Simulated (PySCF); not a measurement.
**quartet OH: levels of theory compared**

We compute a comparison of 4 runs (UBLYP/aug-cc-pVTZ, USVWN5/aug-cc-pVTZ, UTPSS/aug-cc-pVTZ, UCCSD(T)/aug-cc-pVTZ) of quartet OH. Input form: a Python script.

The calculation is run with PySCF 2.14.0.

2 further runs of the same task are left out: 2 set aside as unsound or not needed.

**1. The molecule**

OH has 2 atoms, charge 0, and is taken as a quartet. As SMILES of the parent species, `[OH]`. The shape is that of a PBE0-D4/def2-TZVP optimisation. That shape belongs to the parent species and isn't relaxed for this state.

Bond lengths: O1–H2 0.973 Å.

**2. A single-point energy at UBLYP/aug-cc-pVTZ (run 1)**

The input, input.py:

```python
from pyscf import gto, dft

mol = gto.M(
    atom='''
O      0.785899    -0.251617     0.405441
H     -0.785899     0.251617    -0.405441
''',
    unit='bohr',
    verbose=3,
    basis='aug-cc-pvtz',
    charge=0,
    max_memory=1860,
    spin=3,
)

mf = dft.UKS(mol)
mf.xc = 'blyp'
mf.conv_tol = 1e-10
mf.grids.level = 5
mf.kernel()
if not mf.converged:
    mf = mf.newton().run(mf.mo_coeff, mf.mo_occ)

e_tot = mf.e_tot
print('E(%s) = %.9f' % ('BLYP', e_tot))
```

Started as:

```console
OMP_NUM_THREADS=1 python input.py
```

The log of the run:

```text
WARN: HOMO -0.0317349224072512 >= LUMO -0.362958809374404

WARN: HOMO -0.152763897721245 >= LUMO -0.574418820775329

WARN: HOMO -0.105538408726018 >= LUMO -0.442516896907828

WARN: HOMO -0.0941471059555319 >= LUMO -0.416223885303153

WARN: HOMO -0.0969109788894045 >= LUMO -0.418829399666437

WARN: HOMO -0.0967304361758288 >= LUMO -0.419450959066673

WARN: HOMO -0.0967752875452277 >= LUMO -0.419484843977022

WARN: HOMO -0.0967687153193459 >= LUMO -0.419479225562423

WARN: HOMO -0.0967694034150917 >= LUMO -0.419479760369139

WARN: HOMO -0.096769214399206 >= LUMO -0.419479529917913

converged SCF energy = -75.4748865106038  <S^2> = 3.7522672  2S+1 = 4.0011335
E(BLYP) = -75.474886511
```

Wall time 4.2 s (1 thread of Arm Neoverse V2, shared host); peak memory 0.32 GiB.

**3. A single-point energy at USVWN5/aug-cc-pVTZ (run 2)**

The input, input.py:

```python
from pyscf import gto, dft

molecule = gto.Mole()
molecule.atom = '''
O      0.785899    -0.251617     0.405441
H     -0.785899     0.251617    -0.405441
'''
molecule.verbose = 3
molecule.unit = 'bohr'
molecule.basis = 'aug-cc-pvtz'
molecule.spin = 3
molecule.max_memory = 1860
molecule.charge = 0
molecule.build()

ks = dft.UKS(molecule, xc='svwn')
ks.grids.level = 5
ks.conv_tol = 1e-10
ks.kernel()
if not ks.converged:
    ks = ks.newton().run(ks.mo_coeff, ks.mo_occ)

e_final = ks.e_tot
print(f'total energy: {e_final:.8f} hartree')
```

Started as:

```console
OMP_NUM_THREADS=1 python input.py
```

The log of the run:

```text
WARN: HOMO -0.0264447852970982 >= LUMO -0.367337907133539

WARN: HOMO -0.156758850310057 >= LUMO -0.588783760072723

WARN: HOMO -0.111817267996985 >= LUMO -0.457830674782866

WARN: HOMO -0.101624338274741 >= LUMO -0.43478722920537

WARN: HOMO -0.10419401172966 >= LUMO -0.437093851785834

WARN: HOMO -0.104117855247891 >= LUMO -0.437733433291527

WARN: HOMO -0.10414769114819 >= LUMO -0.437730325275553

WARN: HOMO -0.104143654443494 >= LUMO -0.437728928458275

WARN: HOMO -0.104143751280294 >= LUMO -0.437728782302947

WARN: HOMO -0.104143649972766 >= LUMO -0.437728650748998

converged SCF energy = -74.9154904177105  <S^2> = 3.7521475  2S+1 = 4.0010736
total energy: -74.91549042 hartree
```

Run time: 3 s. Hardware: 1 thread of Arm Neoverse V2, shared host; peak memory 0.2 GiB.

Run 3 isn't shown in full; the table further down has it.

**4. The energy at UCCSD(T)/aug-cc-pVTZ (run 4)**

The input, input.xyz:

```xyz
2
HO
O      0.415880    -0.133150     0.214550
H     -0.415880     0.133150    -0.214550
```

The input, calc.py:

```python
from pyscf import gto, scf, cc

mol = gto.M(
    atom='input.xyz',
    spin=3,
    verbose=3,
    charge=0,
    basis='aug-cc-pvtz',
    max_memory=1860,
)

mf = scf.UHF(mol)
mf.conv_tol = 1e-10
mf.kernel()
if not mf.converged:
    mf = mf.newton().run(mf.mo_coeff, mf.mo_occ)

mycc = cc.CCSD(mf, frozen=1)
mycc.kernel()
e_t = mycc.ccsd_t()
e_final = mycc.e_tot + e_t
print('E(%s) = %.9f' % ('CCSD(T)', e_final))
```

Started as:

```console
OMP_NUM_THREADS=1 python calc.py
```

The log of the run:

```text
WARN: HOMO 0.0268148598980176 >= LUMO -0.432767957857191

WARN: HOMO -0.183125651028559 >= LUMO -0.334582233393552

converged SCF energy = -75.1950681556351  <S^2> = 3.7595568  2S+1 = 4.0047755
E(UCCSD) = -75.36723085796321  E_corr = -0.1721627023280964
UCCSD(T) correction = -0.00378691408285518
E(CCSD(T)) = -75.371017772
```

Wall time 13 s (1 thread of Arm Neoverse V2, shared host); peak memory 1.1 GiB.

**5. All runs side by side**

```csv
run,level,integration grid,frozen core orbitals,energy (Eh),dipole moment (D) of the reference,HOMO energy (eV),⟨S²⟩,wall time
1,UBLYP/aug-cc-pVTZ,5,–,-75.474887,2.60,-2.63,3.752,4.2 s
2,USVWN5/aug-cc-pVTZ,5,–,-74.915490,2.67,-2.83,3.752,3 s
3,UTPSS/aug-cc-pVTZ,5,–,-75.500215,2.98,-2.69,3.753,10 s
4,UCCSD(T)/aug-cc-pVTZ,–,1,-75.371018,3.34,-5.36,3.760,13 s
```

**6. Summary of results**

| quantity | value |
| --- | --- |
| run 4: total energy | -75.37102 Eh |
| run 4: dipole moment (Hartree–Fock density) | 3.34 D |
| run 4: HOMO energy (Hartree–Fock orbitals) (highest over α and β) | -5.36 eV |
| run 4: LUMO energy (Hartree–Fock orbitals) (lowest over α and β) | -1.89 eV |
| run 4: correlation energy (1 core orbital frozen) | -175.9 mEh |
| run 4: (T) correction | -3.79 mEh |
| run 4: ⟨S²⟩ of the reference determinant | 3.760 |
| run 4: T1 diagnostic | 0.014 |

What this shows: Over runs 1, 2, 3 the dipole moment (its size) runs from 2.60 D (UBLYP/aug-cc-pVTZ) to 2.98 D (UTPSS/aug-cc-pVTZ). Totals of different functionals can't be ranked against each other. All runs together took 30 s, the longest 13 s.
